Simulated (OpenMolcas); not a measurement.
NClO (nitrosyl chloride): the vertical energy of the triplet above the singlet from total energies

The species is NClO (3 atoms), meant as a singlet with charge 0. As SMILES, `O=NCl`. Geometry: relaxed at GFN2-xTB.

```jsonl
{"atom": "O", "x (Å)": "0.9954", "y (Å)": "-0.3260", "z (Å)": "0.5127"}
{"atom": "N", "x (Å)": "0.0059", "y (Å)": "-0.5514", "z (Å)": "-0.0561"}
{"atom": "Cl", "x (Å)": "-1.0013", "y (Å)": "0.8774", "z (Å)": "-0.4566"}
```

Both states at this one shape; open shells run unrestricted unless said. 1 Eh = 27.2114 eV.

| level | program | singlet NClO (Eh) | triplet NClO (Eh) |
| --- | --- | --- | --- |
| HF/STO-3G | OpenMolcas | -582.066509 | -582.040310 |
| r2SCAN/STO-3G | OpenMolcas | -583.278355 | -583.205328 |
| M06-2X/STO-3G | OpenMolcas | -583.326996 | -583.260767 |

Work out the vertical gap, second state less first, at each level.


1. HF/STO-3G: -582.040310 − (-582.066509) = 0.026199 Eh = 0.71 eV.
2. r2SCAN/STO-3G: -583.205328 − (-583.278355) = 0.073027 Eh = 1.99 eV.
3. M06-2X/STO-3G: -583.260767 − (-583.326996) = 0.066229 Eh = 1.80 eV.

No measured value is set beside it here; the levels span 0.71 to 1.99 eV. Hartree–Fock favours the state with fewer electron pairs, since it lacks pair correlation. Minimal sets are far from the basis-set limit.

Cost: 6 timed runs behind this (inputs of 3 atoms) took 1.2 to 4.2 s of wall time each (median 3.5 s), on one thread of Arm Neoverse V2 or Intel Xeon 6975P-C (Granite Rapids). Launch command of the longest: `pymolcas run.input > run.log`. The hosts were shared with other jobs, which can slow a run.
